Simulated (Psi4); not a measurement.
# B3LYP/6-31G(d) (Cartesian functions) run of C4H4N2 (pyrazine)

Aim: the energy change on altering one bond length of C4H4N2 (pyrazine) at B3LYP/6-31G* (Cartesian functions), from 2 runs. 

The calculation is run with Psi4 1.11.

## (1) The system as given

The species is C4H4N2 (10 atoms), meant as a singlet with charge 0. SMILES: `c1cnccn1`. The coordinates come from a PBE0-D4/def2-TZVP relaxation.

Bond lengths: C1–C2 1.388 Å, C2–N3 1.327 Å, N3–C4 1.327 Å, C4–C5 1.388 Å, C1–N6 1.327 Å, C5–N6 1.327 Å, C1–H7 1.086 Å, C2–H8 1.086 Å, C4–H9 1.086 Å, C5–H10 1.086 Å. Some angles: C1–C2–N3 122.0°, C2–C1–N6 122.0°, C2–N3–C4 116.1°, N3–C4–C5 122.0°, C4–C5–N6 122.0°, C1–N6–C5 116.1°, C1–C2–H8 120.8°, N3–C2–H8 117.2°, C2–C1–H7 120.8°, N6–C1–H7 117.2°. A long bond or contact: C2–C5 2.645 Å.

## (2) A single-point energy at B3LYP/6-31G(d) (Cartesian functions)

c4h4n2.inp

```
memory 1.6 GB

molecule geom {
  C      0.476600    -0.947700    -0.800200
  C     -0.498600    -1.217100     0.150600
  N     -0.972600    -0.276100     0.956700
  C     -0.460000     0.937500     0.800700
  C      0.515200     1.206900    -0.150000
  N      0.989300     0.265900    -0.956100
  H      0.851400    -1.732600    -1.450700
  H     -0.905400    -2.218000     0.262200
  H     -0.834800     1.722400     1.451200
  H      0.922000     2.207800    -0.261700
  symmetry c1
}

set {
  basis                6-31G*
  puream               false
  e_convergence        1e-09
  d_convergence        1e-08
  scf_type             pk
  dft_radial_points    99
  dft_spherical_points 590
}

energy_value, wavefunction = energy("b3lyp", return_wfn=True)
```

On the command line:

```console
psi4 c4h4n2.inp c4h4n2.out -n 1
```

c4h4n2.out:

```text
[...]
  Running in c1 symmetry.
[...]
  Nuclear repulsion =  209.929167612492250
[...]
  Multiplicity = 1
[...]
  Nalpha       = 21
  Nbeta        = 21
[...]
    Number of basis functions: 98
[...]
   @RKS iter   1:  -264.08798208978953   -9.59663e-02   6.70400e-03 DIIS/ADIIS
[...]
   @RKS iter  11:  -264.31655222279596   -7.73070e-12   6.09901e-09 DIIS
[...]
    Orbital Energies [Eh]
    ---------------------
    Doubly Occupied:
       1A    -14.351662     2A    -14.351657     3A    -10.235054
       4A    -10.235038     5A    -10.234469     6A    -10.234461
       7A     -0.991170     8A     -0.916012     9A     -0.783497
      10A     -0.663532    11A     -0.662035    12A     -0.531862
      13A     -0.520866    14A     -0.492588    15A     -0.442201
      16A     -0.430848    17A     -0.393243    18A     -0.334100
      19A     -0.311125    20A     -0.279190    21A     -0.249071
[...]
  @RKS Final Energy:  -264.31655222279596
   => Energetics <=
    Nuclear Repulsion Energy =            209.9291676124922503
    One-Electron Energy =                -771.6784526245928646
    Two-Electron Energy =                 327.3723579239184573
    DFT Exchange-Correlation Energy =     -29.9396251346138698
    Empirical Dispersion Energy =           0.0000000000000000
    VV10 Nonlocal Energy =                  0.0000000000000000
    Total Energy =                       -264.3165522227960196
[...]
 Multipole Moments:
 ------------------------------------------------------------------------------------
     Multipole            Electronic (a.u.)      Nuclear  (a.u.)        Total (a.u.)
 ------------------------------------------------------------------------------------
 L = 1.  Multiply by 2.5417464519 to convert [e a0] to [Debye]
 Dipole X            :          0.0000064           -0.0000658           -0.0000594
 Dipole Y            :         -0.0000407           -0.0000000           -0.0000407
 Dipole Z            :          0.0000728           -0.0001219           -0.0000491
 Magnitude           :                                                    0.0000872
[...]
```

Run time: 23 s. Hardware: 1 thread of Intel Xeon Platinum 8488C (Sapphire Rapids), shared host; peak memory 0.76 GiB.

## (3) The distorted shape

c4h4n2.xyz

```xyz
10
C4H4N2
C      0.026840    -0.005821    -0.019601
C     -0.948360    -0.275221     0.931199
N     -1.422360     0.665779     1.737299
C     -0.909760     1.879379     1.581299
C      0.065440     2.148779     0.630599
N      0.539540     1.207779    -0.175501
H      0.851400    -1.732600    -1.450700
H     -1.355160    -1.276121     1.042799
H     -1.284560     2.664279     2.231799
H      0.472240     3.149679     0.518899
```

c4h4n2.py

```python
import psi4

psi4.set_memory('1600 MB')
psi4.set_num_threads(1)
psi4.set_output_file('c4h4n2.out', False)

with open('c4h4n2.xyz') as f:
    atoms = ''.join(f.readlines()[2:])
geom = psi4.geometry('0 1\n' + atoms + 'symmetry c1\nno_reorient\nno_com')

psi4.set_options({
    'basis': '6-31G*',
    'puream': False,
    'e_convergence': 1e-09,
    'd_convergence': 1e-08,
    'scf_type': 'pk',
    'dft_radial_points': 99,
    'dft_spherical_points': 590,
})

E, wfn = psi4.energy("b3lyp", molecule=geom, return_wfn=True)
psi4.oeprop(wfn, "MAYER_INDICES", "DIPOLE", "QUADRUPOLE")
print(f'b3lyp energy: {E:.10f} Eh')
```

On the command line:

```console
python c4h4n2.py
```

c4h4n2.out:

```text
[...]
  Running in c1 symmetry.
[...]
  Nuclear repulsion =  206.276670828525766
[...]
  Multiplicity = 1
[...]
  Nalpha       = 21
  Nbeta        = 21
[...]
    Number of basis functions: 98
[...]
   @RKS iter   1:  -263.70986142543649    3.54663e-02   7.79271e-03 DIIS/ADIIS
[...]
   @RKS iter  14:  -264.14132282704657   -4.03020e-11   9.07461e-09 DIIS
[...]
    Orbital Energies [Eh]
    ---------------------
    Doubly Occupied:
       1A    -14.386041     2A    -14.377810     3A    -10.285504
       4A    -10.260875     5A    -10.258895     6A    -10.253569
       7A     -1.013659     8A     -0.938770     9A     -0.796748
      10A     -0.681934    11A     -0.668077    12A     -0.542620
      13A     -0.540193    14A     -0.487393    15A     -0.450320
      16A     -0.434643    17A     -0.355720    18A     -0.339240
      19A     -0.309717    20A     -0.294790    21A     -0.242344
[...]
  @RKS Final Energy:  -264.14132282704657
   => Energetics <=
    Nuclear Repulsion Energy =            206.2766708285257664
    One-Electron Energy =                -763.5915186300405821
    Two-Electron Energy =                 322.9395330059048774
    DFT Exchange-Correlation Energy =     -29.7660080314366482
    Empirical Dispersion Energy =           0.0000000000000000
    VV10 Nonlocal Energy =                  0.0000000000000000
    Total Energy =                       -264.1413228270465652
[...]
 Multipole Moments:
 ------------------------------------------------------------------------------------
     Multipole            Electronic (a.u.)      Nuclear  (a.u.)        Total (a.u.)
 ------------------------------------------------------------------------------------
 L = 1.  Multiply by 2.5417464519 to convert [e a0] to [Debye]
 Dipole X            :         33.9150771          -34.1867708           -0.2716937
 Dipole Y            :        -71.8616664           72.5708482            0.7091817
 Dipole Z            :        -59.9857178           60.5021500            0.5164323
 Magnitude           :                                                    0.9184000
 L = 2.  Multiply by 1.3450342976 to convert [e a0^2] to [Debye ang]
 Quadrupole XX       :       -138.6832045          110.7967202          -27.8864842
 Quadrupole XY       :         41.4876830          -41.4173100            0.0703730
[...]
```

Standard output:

```text
b3lyp energy: -264.1413228270 Eh
```

Wall time 27 s (1 thread of Intel Xeon Platinum 8488C (Sapphire Rapids), shared host); peak memory 0.85 GiB.

## (4) Outcome

At B3LYP/6-31G* (Cartesian functions):

| quantity | value |
| --- | --- |
| first shape: total energy | -264.31655 Eh |
| first shape: dipole moment | 0.00 D |
| first shape: HOMO energy | -6.78 eV |
| first shape: LUMO energy | -1.35 eV |
| first shape: HOMO–LUMO gap | 5.43 eV |
| distorted shape: total energy | -264.14132 Eh |
| distorted shape: dipole moment | 2.33 D |
| distorted shape: HOMO energy | -6.59 eV |
| distorted shape: LUMO energy | -3.24 eV |
| distorted shape: HOMO–LUMO gap | 3.35 eV |
| energy change with the C1–H7 bond stretched from 1.086 to 2.389 Å | 4.768 eV |

In words: One bond (distorted shape) is far stretched, which a spin-restricted single reference describes badly; a broken-symmetry solution may lie lower. With the C1–H7 bond stretched from 1.086 to 2.389 Å the energy rises by 4.77 eV (460 kJ/mol). The first shape isn't relaxed at this level, so the change isn't measured from a minimum. A restricted reference can't describe the breaking bond well at this length.
